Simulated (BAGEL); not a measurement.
How the cost of HF grows with the basis: C5H8 (cis-1,3-Pentadiene)

C5H8: 13 atoms, total charge 0, spin state singlet. SMILES: `C=C/C=C\C`. Geometry: relaxed at PBE0-D4/def2-TZVP. This is one conformer, not always the lowest.

HF (density fitting with tzvpp-jkfit), energy, BAGEL 1.2.2, on 1 thread of Intel Xeon at 2.30GHz, shared host. N is the number of basis functions, t the processor time.

| basis | N | t (s) | ln N | ln t |
| --- | --- | --- | --- | --- |
| aug-cc-pVDZ | 187 | 3 | 5.231 | 1.099 |
| pcseg-2 | 262 | 4.4 | 5.568 | 1.482 |
| d-aug-cc-pVDZ | 264 | 5 | 5.576 | 1.609 |
| aug-pcseg-2 | 414 | ? | 6.026 | ? |

Fit t = C·Nᵖ to the known rows and estimate the time in aug-pcseg-2.


1. Means of the 3 rows: ln N = 5.45833, ln t = 1.3967.
2. Σ(Δln N)² = 0.077553, Σ(Δln N·Δln t) = 0.10201, so the slope is 0.10201/0.077553 = 1.3154.
3. Intercept: 1.3967 − (1.3154) × 5.45833 = -5.7832. The largest residual of the fit is 0.059.
4. ln t = -5.7832 + 1.3154 × 6.026, so t ≈ 8.5 s.

The run took 9.4 s, so the estimate is too short by a factor of about 1.1. The fitted power is 1.3, with the electron count fixed. The times don't lie on a line: the count of functions alone doesn't set the cost here, and shared hosts add noise.
